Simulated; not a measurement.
`O/C=C(\O)F` + NH₃ → `N/C(F)=C\O` + H₂O  (substitution at a C–O bond)

Calculated with an electronic-structure code (gas phase, PBE0-D4/def2-TZVP geometries, no zero-point term in ΔE). CBS: MP2 limit from def2 TZ/QZ plus the TZ coupled-cluster correction, frozen cores. This one scheme is used for every species. Double bonds are as drawn, so ΔE can hold a change between cis and trans. DFT in def2-TZVPP. One conformer a species, not always the lowest.

`O/C=C(\O)F`:

```xyz
8

O     0.525   -1.192   -0.639
C    -0.349   -0.580    0.242
C    -0.179    0.719    0.460
O     0.711    1.509   -0.135
F    -0.892    1.386    1.346
H     0.021   -1.609   -1.344
H    -1.064   -1.174    0.794
H     1.228    0.941   -0.724
```

NH₃:

```xyz
4

N     0.015    0.144   -0.242
H     0.440   -0.772   -0.323
H     0.489    0.625    0.513
H    -0.943    0.002    0.052
```

`N/C(F)=C\O`:

```xyz
9

N     0.517    0.391    1.052
C    -0.503    0.286    0.113
F    -1.660    0.945    0.375
C    -0.383   -0.421   -1.003
O     0.735   -1.102   -1.331
H     0.265    0.009    1.956
H     0.847    1.341    1.176
H    -1.182   -0.497   -1.728
H     1.363   -0.953   -0.609
```

H₂O:

Z-matrix (Å, degrees):
```
O
H 1 0.960
H 1 0.960 2 105.1
```

| level | ΔE (kcal/mol) | difference from CCSD(T)/CBS |
| --- | --- | --- |
| BLYP-D4 | -5.3 | 0.5 |
| r2SCAN-D4 | -4.1 | 1.7 |
| PBE0-D4 | -5.0 | 0.8 |
| r2SCANh-D4 | -4.1 | 1.7 |
| PBE-QIDH | -4.9 | 0.9 |
| PBE0 | -4.7 | 1.1 |
| r2SCANh | -4.0 | 1.8 |
| CCSD/def2-SVP | -4.6 | 1.2 |
| HF/def2-QZVPP | -2.6 | 3.2 |
| MP2/CBS(def2) | -6.4 | -0.6 |
| CCSD(T)/CBS | -5.8 | 0 |

(1) What do rigid-rotor, harmonic-oscillator terms from PBE0-D4/def2-TZVP frequencies (298.15 K, 1 bar) make of the CCSD(T)/CBS value? (Estimate.)

Largest T1 diagnostic among the species: 0.012.

Results:

(1) The program gave: ΔZPE = -0.1 kcal/mol, ΔH = -5.8 kcal/mol, ΔS = -2 J/(mol·K), ΔG = -5.7 kcal/mol.

At CCSD(T), def2-SVP lies +1.1 kcal/mol from the extrapolated value and def2-TZVPP +0.8 kcal/mol. In def2-TZVPP, CCSD(T) changes the Hartree–Fock value by −2.4 kcal/mol (the triples alone add −0.3 kcal/mol) and MP2 changes it by −2.9 kcal/mol. Leaving LDA and LC-ωPBE aside and taking each functional with its dispersion term where it has one, the values, not all of them listed here, spread over 2.5 kcal/mol, from revPBE-D4 to B97M-V.

CCSD(T)/CBS has its own doubt, a few kJ/mol and more with outer-core shells, so smaller differences from it don't rank the levels.

Wall times of runs on species here (3 to 9 atoms): revPBE-D4/def2-TZVPP single point (4 runs), 0.2 to 2.5 s each; PBE-D4/def2-TZVPP single point (4 runs), 0.25 to 3.1 s each; LC-wPBE/def2-TZVPP single point (3 runs), 0.75 to 2.9 s each; B97M-V/def2-TZVPP single point (4 runs), 0.55 to 12 s each; PBE0-D4/def2-TZVP relaxation (4 runs), 0.8 to 31 s each; PBE0-D4/def2-TZVP vibrational analysis (4 runs), 0.8 s to 2.5 min each. They ran on 2 threads of various AMD EPYC and Arm Neoverse processors (where recorded). Some hosts were shared, so the times are rough. The program was a development build.
